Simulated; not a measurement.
## Relaxing LiRh3

Computed with DFT PBE, scalar-relativistic, plane waves, PAW. Cutoff 420 eV, Γ-centred k mesh, Gaussian smearing, no spin polarisation in the final step.

The start puts LiRh3 on the A15 structure type (Pm-3n, No. 223), with Li in place of Si, Rh in place of Cr, at a guessed volume.

```yaml
crystal:
  lattice:
    - [4.76425, 0.00000, 0.00000]
    - [0.00000, 4.76425, 0.00000]
    - [0.00000, 0.00000, 4.76425]
  atoms:
    - { symbol: Li, position: [0.00000, 0.00000, 0.00000] }
    - { symbol: Li, position: [0.50000, 0.50000, 0.50000] }
    - { symbol: Rh, position: [0.00000, 0.50000, 0.25000] }
    - { symbol: Rh, position: [0.00000, 0.50000, 0.75000] }
    - { symbol: Rh, position: [0.25000, 0.00000, 0.50000] }
    - { symbol: Rh, position: [0.75000, 0.00000, 0.50000] }
    - { symbol: Rh, position: [0.50000, 0.75000, 0.00000] }
    - { symbol: Rh, position: [0.50000, 0.25000, 0.00000] }
```

Cell and atoms relax at zero pressure; the relaxation can't lower the symmetry of the start. After a coarse first stage the cell is made exact in the group found at 0.06 Å.

Formation energies are uncorrected and refer to the elements' standard structures at the same level.

What does it relax into?

It keeps Pm-3n (No. 223). The result has the A15 structure. Conventional cell: a = 4.804 Å. Around Li lie 12 Rh at 2.69 Å; Rh has 2 Rh at 2.40 Å, 4 Li at 2.69 Å and 8 Rh at 2.94 Å.

Space group Pm-3n (No. 223). a = 4.804 Å, b = 4.804 Å, c = 4.804 Å, α = 90.00°, β = 90.00°, γ = 90.00°
```json
{"atom": "Li", "site": "2a", "symmetry": "m-3.", "x": "0.0000", "y": "0.0000", "z": "0.0000"}
{"atom": "Rh", "site": "6c", "symmetry": "-4m.2", "x": "0.0000", "y": "0.5000", "z": "0.2500"}
```

What are its volume, energy, density and gap?

The volume per atom is 13.86 Å³. The density is 9.46 g/cm³ and the energy over the elements is 0.18 eV/atom. The gap on the 8×8×8 mesh is 0 eV (a metal).

The final run used a 8×8×8 mesh on its 8-atom cell and 0.10 eV smearing. For metals, differences of a few meV/atom aren't resolved. A structure relaxed within its symmetry needn't be a true minimum. The steps took of the order of 50 core-seconds in all.

Cost: 3 runs of about 0.79 core-minutes in all, on Intel Xeon 6975P-C (Granite Rapids) (shared hosts).